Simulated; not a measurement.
Input file:

```yaml
crystal:
  periodic: [false, false, false]
  atoms:
    - {symbol: Ge, position_ang: [0.000000, -0.028804, 0.820447]}
    - {symbol: Na, position_ang: [0.000000, 0.021850, -2.624181]}
    - {symbol: H, position_ang: [0.000000, 1.577463, 0.726317]}
basis:
  gaussian: {orbitals: x2c-TZVPPall}
correlation: {active_space: {window: {electrons: 0, orbitals: 1}}}
scf: {lower_state_search: light}
```

```sh
$ dft run in.yaml --threads 1 --pin off --events-out ev --progress --plain --max-ram 2393MiB
```

(1) What does the program do with this input?

## Answers

(1) Converged. The settings were drawn as a stress test.
```
688 factors; integrals over basis functions are off by at most 7.0e-4 eV
mean field evaluation 1: about -61488.9626 eV, gradient 6.4e0 eV
mean field evaluation 2: about -61488.9860 eV, gradient 6.4e0 eV
mean field evaluation 4: about -61489.2096 eV, gradient 5.3e-1 eV
mean field evaluation 8: about -61489.2132 eV, gradient 8.7e-2 eV
mean field evaluation 16: about -61485.1844 eV, gradient 1.2e1 eV
mean field evaluation 32: about -61487.5088 eV, gradient 2.1e-6 eV
mean field evaluation 64: about -61488.3093 eV, gradient 8.0e0 eV
mean field -61489.21326347 eV, -2259.6869085467 hartree, gradient 3.6e-6 eV, S^2 0.000000; 6 other end points of the search recorded, 0 dependent functions left out
reference -61489.21326347 eV, -2259.6869085467 hartree; 22, 22 occupied and 72, 72 virtual orbitals, 688 factors
state -61489.21326347 eV, -2259.6869085467 hartree
WARN: a failure stopped the search among other active orbitals (see `irrep_search_failure`), so a lower minimum may lie there
Total energy: -61489.21326347 eV, -2259.6869085467 hartree
Relativity: scalar
```

Time and hardware: the run behind this (3 atoms in its input) took 6 s of wall time on one thread of Intel Xeon Platinum 8581C. The host was shared with other jobs. The program was a development build.
